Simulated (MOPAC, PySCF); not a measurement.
C4H8, SMILES `C(=C)CC` (C–C–C–C torsion 120°), neutral singlet in the gas phase. 

Z-matrix (Å, degrees):
```
C
H 1 1.0930
H 1 1.0959 2 106.69
C 1 1.4975 2 109.55 3 -117.97
C 4 1.3267 1 125.34 2 -3.05
H 5 1.0825 4 121.77 1 -179.41
H 5 1.0846 6 116.82 4 179.85
H 4 1.0881 5 118.95 6 -0.39
C 1 1.5323 2 110.01 3 117.84
H 9 1.0914 1 110.81 2 61.11
H 9 1.0914 10 108.23 1 121.99
H 9 1.0923 10 107.73 11 116.35
```
Charge 0, multiplicity 1.

All levels are single points at this geometry (B3LYP-D3(BJ)/def2-TZVP); Pople sets use spherical d functions. Orbital energies aren't observables, and empty levels follow the basis.

```
level                            HOMO (eV)  LUMO (eV)  gap (eV)  dipole (D)  vertical IE, Delta-SCF (eV)
-------------------------------  ---------  ---------  --------  ----------  ---------------------------
TPSSh-D3(BJ)/def2-TZVP in PySCF      -6.70      -0.04      6.66        0.40                         9.49
B3LYP/3-21G in PySCF                 -6.89       0.85      7.74        0.33                            –
B3LYP/6-31G* in PySCF                -6.81       0.76      7.57        0.34                         9.45
HF/STO-3G in PySCF                   -8.36       8.81     17.18        0.27                            –
AM1 in MOPAC                        -10.11       1.37     11.48        0.22                            –
PM6 in MOPAC                        -10.11       1.31     11.41        0.55                            –
```
